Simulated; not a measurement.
The molecule SO, multiplicity 3 (the spin of the measured ground state).

D_e counts from the fitted minimum to each atom's lowest state at the same level, without counterpoise.

Frozen-core correlation.

The values were computed with an electronic-structure code (Gaussian basis) for Hartree–Fock, density functionals and correlated methods. Each number belongs to the level named beside it.

**Question.** What bond energy D_e does CCSD(T)/def2-QZVPP give?

**Answer.** 5.29 eV

**Question.** Give the bond energy D_e at the level B2PLYP/def2-TZVPP.

**Answer.** 5.44 eV

**Question.** Predict the bond energy D_e from CCSD/def2-TZVPP.

**Answer.** 4.79 eV

The program is a quantum-chemistry and plane-wave code.
